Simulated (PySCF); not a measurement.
C3H4FNO.
SMILES with atom numbers: `[N:1]#[C:2][CH2:3][O:4][CH2:5][F:6]` (hydrogens: H7, H8 on C3; H9, H10 on C5)

Method used: EOM-IP-CCSD/aug-cc-pVDZ in PySCF, restricted Hartree–Fock reference, frozen core, non-relativistic, gas phase, PBE0-D3(BJ)/def2-SVP geometry.

The vertical ionisation energies are 11.82, 12.42, 13.12, 13.31, 13.47, 14.15, 15.24, 16.36 eV.

Task: Which Hartree–Fock orbital leads each hole, and what is its Koopmans value −ε?

Result: 
| leading hole (HF orbital) | Koopmans (eV) | EOM-IP-CCSD (eV) | change (eV) | one-hole share |
| --- | --- | --- | --- | --- |
| HOMO-2 | 13.79 | 11.82 | -1.97 | 0.95 |
| HOMO | 12.92 | 12.42 | -0.50 | 0.96 |
| HOMO-1 | 13.25 | 13.12 | -0.13 | 0.96 |
| HOMO-3 | 14.63 | 13.31 | -1.32 | 0.95 |
| HOMO-4 | 15.59 | 13.47 | -2.12 | 0.93 |
| HOMO-5 | 16.02 | 14.15 | -1.87 | 0.95 |
| HOMO-6 | 17.39 | 15.24 | -2.15 | 0.95 |
| HOMO-7 | 18.15 | 16.36 | -1.79 | 0.95 |

Task: Does the order of the lines follow the orbital energies?

Result: No: the HOMO-2 hole (11.82 eV) falls below the HOMO hole (12.42 eV); the HOMO-2 hole (11.82 eV) falls below the HOMO-1 hole (13.12 eV). The corrections run from -2.15 to -0.13 eV, with a mean of -1.48 eV over the 8 lines; no line lies above its Koopmans value.

Task: At what kinetic energies would He I light (21.22 eV) eject these electrons?

Result: 9.40 eV (HOMO-2), 8.80 eV (HOMO), 8.10 eV (HOMO-1), 7.91 eV (HOMO-3), 7.75 eV (HOMO-4), 7.07 eV (HOMO-5), 5.98 eV (HOMO-6), 4.86 eV (HOMO-7).

Task: What total energy has the lowest final state, and which wavelength reaches it?

Result: E(CCSD) + ionisation energy = -345.70326 + 0.43426 = -345.26900 Eh, at the geometry of the initial state. The threshold wavelength is 1239.84 eV nm/11.82 eV = 104.9 nm.

One root was sought for each valence orbital with −ε under 21 eV, eight at most, so deeper holes and satellites are missing; no vibrational structure.

Time: 10 min wall. Hardware: an Arm Neoverse V2 with one thread, on a shared host.

Conformer computed: `[N:1]#[C:2][CH2:3][O:4][CH2:5][F:6]`: C2–C3–O4–C5 -68°, C3–O4–C5–F6 -66°.

One conformer stands for the species.
